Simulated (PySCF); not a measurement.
PySCF input file for ClH, SMILES Cl, PBE/def2-TZVPD. The structure is a stationary point at B3LYP-D3(BJ)/def2-TZVPD.

```python
import numpy as np
from pyscf import gto, scf, dft, lo
from pyscf.data import radii
from pyscf.prop.polarizability import rks as pol

mol = gto.M(
    atom='''
    Cl    0.00000000    0.00000000   -0.07125366
    H     0.00000000    0.00000000    1.21131227
    ''',
    basis='def2-TZVPD',
    charge=0,
    spin=0,
    symmetry=True,
    symmetry_subgroup='C2v',
    max_memory=1600,
    verbose=4,
)
mf = dft.RKS(mol, xc='pbe').density_fit(auxbasis='def2-universal-jkfit')
mf.grids.level = 3
mf.conv_tol = 1e-10
mf.max_cycle = 100
mf.kernel()
mf.analyze()

# [left out here: the lines that compute and print the populations, bond orders and multipoles]
```

Output:

```
PySCF version 2.14.0

[INPUT] verbose = 4
[INPUT] num. atoms = 2
[INPUT] num. electrons = 18
[INPUT] charge = 0
[INPUT] spin (= nelec alpha-beta = 2S) = 0
[INPUT] symmetry True subgroup C2v
[INPUT] Mole.unit = angstrom
[INPUT] Symbol           X                Y                Z      unit          X                Y                Z       unit  Magmom
[INPUT]  1 Cl     0.000000000000   0.000000000000  -0.071253660000 AA    0.000000000000   0.000000000000  -0.134649902773 Bohr   0.0
[INPUT]  2 H      0.000000000000   0.000000000000   1.211312270000 AA    0.000000000000   0.000000000000   2.289048441625 Bohr   0.0

nuclear repulsion = 7.01407418926215
point group symmetry = Coov, use subgroup C2v
symmetry origin: [0.00000000e+00 0.00000000e+00 5.24923927e-09]
symmetry axis x: [1. 0. 0.]
symmetry axis y: [0. 1. 0.]
symmetry axis z: [0. 0. 1.]
num. orbitals of irrep A1 = 25
num. orbitals of irrep A2 = 4
num. orbitals of irrep B1 = 13
num. orbitals of irrep B2 = 13
number of shells = 21
number of NR pGTOs = 83
number of NR cGTOs = 55
basis = def2-TZVPD
ecp = {}


[settings echo left out]
init E= -460.592432081262
HOMO (B2) = -0.33995440163944  LUMO (A1) = -0.040133773097228  gap/eV = 8.15853
cycle= 1 E= -460.617015818737  delta_E= -0.0246  |g|= 0.192  |ddm|= 0.766
HOMO (B2) = -0.253678075460263  LUMO (A1) = -0.0291080217117745  gap/eV = 6.11086
cycle= 2 E= -460.609943774263  delta_E= 0.00707  |g|= 0.264  |ddm|= 0.388
HOMO (B2) = -0.29290956769473  LUMO (A1) = -0.036293339774673  gap/eV = 6.98288
cycle= 3 E= -460.628255671417  delta_E= -0.0183  |g|= 0.025  |ddm|= 0.215
HOMO (B2) = -0.295986587083753  LUMO (A1) = -0.037542315361776  gap/eV = 7.03263
cycle= 4 E= -460.628331466456  delta_E= -7.58e-05  |g|= 0.0109  |ddm|= 0.0191
HOMO (B1) = -0.295329228026192  LUMO (A1) = -0.0368168625771332  gap/eV = 7.03448
cycle= 5 E= -460.628363203773  delta_E= -3.17e-05  |g|= 0.000849  |ddm|= 0.00706
HOMO (B1) = -0.295407856726797  LUMO (A1) = -0.0369192659500648  gap/eV = 7.03383
cycle= 6 E= -460.628363416675  delta_E= -2.13e-07  |g|= 5.15e-05  |ddm|= 0.000648
HOMO (B1) = -0.295403083875714  LUMO (A1) = -0.0369118186480861  gap/eV = 7.03391
cycle= 7 E= -460.628363417699  delta_E= -1.02e-09  |g|= 3.34e-06  |ddm|= 5.56e-05
HOMO (B2) = -0.29540411840023  LUMO (A1) = -0.0369127442583199  gap/eV = 7.03391
cycle= 8 E= -460.628363417704  delta_E= -4.21e-12  |g|= 4.74e-07  |ddm|= 4.04e-06
HOMO (B1) = -0.2954039703592  LUMO (A1) = -0.0369126040064103  gap/eV = 7.03391
Extra cycle  E= -460.628363417704  delta_E=    0  |g|= 4.38e-07  |ddm|= 7.57e-07
converged SCF energy = -460.628363417704
**** SCF Summaries ****
Total Energy =                        -460.628363417703554
Nuclear Repulsion Energy =               7.014074189262145
One-electron Energy =                 -649.880018884370088
Two-electron Energy =                  182.237581277404416
Two-electron Coulomb Energy =          210.638319437901998
DFT Exchange-Correlation Energy =      -28.400738160497589
HOMO-LUMO gap [eV] =                     7.033908352662987
Wave-function symmetry = A1
occupancy for each irrep:     A1   A2   B1   B2
                               5    0    2    2
**** MO energy ****
MO #1 (A1 #1), energy= -100.671039819782 occ= 2
MO #2 (A1 #2), energy= -9.18564143934981 occ= 2
MO #3 (A1 #3), energy= -7.00892109093182 occ= 2
MO #4 (B1 #1), energy= -6.99861748145234 occ= 2
MO #5 (B2 #1), energy= -6.99861748145234 occ= 2
MO #6 (A1 #4), energy= -0.775214895132223 occ= 2
MO #7 (A1 #5), energy= -0.432790422456858 occ= 2
MO #8 (B1 #2), energy= -0.2954039703592 occ= 2
MO #9 (B2 #2), energy= -0.295403970359201 occ= 2
MO #10 (A1 #6), energy= -0.0369126040064103 occ= 0
MO #11 (A1 #7), energy= 0.03817132365532 occ= 0
MO #12 (B1 #3), energy= 0.046313140407678 occ= 0
MO #13 (B2 #3), energy= 0.0463131404076815 occ= 0
MO #14 (A1 #8), energy= 0.0474790978983459 occ= 0
MO #15 (B1 #4), energy= 0.118869478631483 occ= 0
MO #16 (B2 #4), energy= 0.118869478631483 occ= 0
MO #17 (A1 #9), energy= 0.157164967317392 occ= 0
MO #18 (A2 #1), energy= 0.157164975688552 occ= 0
MO #19 (A1 #10), energy= 0.22186044980183 occ= 0
MO #20 (A1 #11), energy= 0.228432435354479 occ= 0
MO #21 (B1 #5), energy= 0.264283979495616 occ= 0
MO #22 (B2 #5), energy= 0.264283979495627 occ= 0
MO #23 (A1 #12), energy= 0.39190999016456 occ= 0
MO #24 (B1 #6), energy= 0.465120419572504 occ= 0
MO #25 (B2 #6), energy= 0.4651204195725 occ= 0
MO #26 (A1 #13), energy= 0.528325860942791 occ= 0
MO #27 (B1 #7), energy= 0.531089339445419 occ= 0
MO #28 (B2 #7), energy= 0.531089339445424 occ= 0
MO #29 (A1 #14), energy= 0.533046412785818 occ= 0
MO #30 (A2 #2), energy= 0.533046454768603 occ= 0
MO #31 (A1 #15), energy= 0.681307583074403 occ= 0
MO #32 (A1 #16), energy= 1.02543920268435 occ= 0
MO #33 (B1 #8), energy= 1.44174449558805 occ= 0
MO #34 (B2 #8), energy= 1.44174449558806 occ= 0
MO #35 (A1 #17), energy= 1.75236539170416 occ= 0
MO #36 (A2 #3), energy= 1.80869537564503 occ= 0
MO #37 (A1 #18), energy= 1.80869545306954 occ= 0
MO #38 (B1 #9), energy= 1.82649232950329 occ= 0
MO #39 (B2 #9), energy= 1.82649232950329 occ= 0
MO #40 (A1 #19), energy= 1.89155676345193 occ= 0
MO #41 (A2 #4), energy= 1.97483097291779 occ= 0
MO #42 (A1 #20), energy= 1.97483097883612 occ= 0
MO #43 (B1 #10), energy= 1.99614544555878 occ= 0
MO #44 (B2 #10), energy= 1.99614544555878 occ= 0
MO #45 (B1 #11), energy= 2.21200482809332 occ= 0
MO #46 (B2 #11), energy= 2.21200482809329 occ= 0
MO #47 (A1 #21), energy= 2.29506469303494 occ= 0
MO #48 (B1 #12), energy= 2.39636497868354 occ= 0
MO #49 (B2 #12), energy= 2.39636497868353 occ= 0
MO #50 (A1 #22), energy= 2.54707092123209 occ= 0
MO #51 (A1 #23), energy= 3.32498168975611 occ= 0
MO #52 (B1 #13), energy= 10.567516591516 occ= 0
MO #53 (B2 #13), energy= 10.5675165915159 occ= 0
MO #54 (A1 #24), energy= 10.7061602676111 occ= 0
MO #55 (A1 #25), energy= 25.0306119783488 occ= 0
 ** Mulliken pop on meta-lowdin orthogonal AOs  **
 ** Mulliken pop  **
pop of  0 Cl 1s           1.99999
pop of  0 Cl 2s           1.99963
pop of  0 Cl 3s           1.86012
pop of  0 Cl 4s           0.00391
pop of  0 Cl 5s           0.00052
pop of  0 Cl 6s           0.00007
pop of  0 Cl 2px          1.99990
pop of  0 Cl 2py          1.99990
pop of  0 Cl 2pz          1.99986
pop of  0 Cl 3px          1.99472
pop of  0 Cl 3py          1.99472
pop of  0 Cl 3pz          1.32699
pop of  0 Cl 4px          0.00013
pop of  0 Cl 4py          0.00013
pop of  0 Cl 4pz          0.00878
pop of  0 Cl 5px          0.00005
pop of  0 Cl 5py          0.00005
pop of  0 Cl 5pz          0.00008
pop of  0 Cl 6px          0.00009
pop of  0 Cl 6py          0.00009
pop of  0 Cl 6pz          0.00003
pop of  0 Cl 7px          0.00001
pop of  0 Cl 7py          0.00001
pop of  0 Cl 7pz          0.00004
pop of  0 Cl 3dxy         0.00000
pop of  0 Cl 3dyz         0.00217
pop of  0 Cl 3dz^2        0.01285
pop of  0 Cl 3dxz         0.00217
pop of  0 Cl 3dx2-y2      0.00000
pop of  0 Cl 4dxy         0.00000
pop of  0 Cl 4dyz         0.00025
pop of  0 Cl 4dz^2        0.00008
pop of  0 Cl 4dxz         0.00025
pop of  0 Cl 4dx2-y2      0.00000
pop of  0 Cl 5dxy         0.00000
pop of  0 Cl 5dyz         0.00004
pop of  0 Cl 5dz^2        0.00009
pop of  0 Cl 5dxz         0.00004
pop of  0 Cl 5dx2-y2      0.00000
pop of  0 Cl 4f-3         0.00000
pop of  0 Cl 4f-2         0.00000
pop of  0 Cl 4f-1         0.00026
pop of  0 Cl 4f+0         0.00096
pop of  0 Cl 4f+1         0.00026
pop of  0 Cl 4f+2         0.00000
pop of  0 Cl 4f+3         0.00000
pop of  1 H 1s            0.76601
pop of  1 H 2s            0.01409
pop of  1 H 3s            0.00256
pop of  1 H 2px           0.00236
pop of  1 H 2py           0.00236
pop of  1 H 2pz           0.00237
pop of  1 H 3px           0.00002
pop of  1 H 3py           0.00002
pop of  1 H 3pz           0.00098
 [note: PySCF takes these on meta-Lowdin orbitals]
 ** Mulliken atomic charges  **
charge of    0Cl =     -0.20923
charge of    1H =      0.20923
Dipole moment(X, Y, Z, Debye):  0.00000,  0.00000,  1.08035
Mulliken charges [-0.2503  0.2503] spin [0. 0.]
lowdin charges [ 0.2528 -0.2528] spin [0. 0.]
meta_lowdin charges [-0.2092  0.2092] spin [0. 0.]
IAO charges [-0.2185  0.2185] spin [0. 0.]
bond order Cl1-H2: Mayer 0.988, Wiberg (Lowdin) 1.779
dipole / D [0.     0.     1.0803] traceless quadrupole (Buckingham) / D A [[-1.8098  0.      0.    ]
 [ 0.     -1.8098  0.    ]
 [ 0.      0.      3.6195]]
ESP charges [-0.2239  0.2239]
Isotropic polarizability 18.2087243464
Polarizability anisotropy 1.33808251139
```

The run converged.
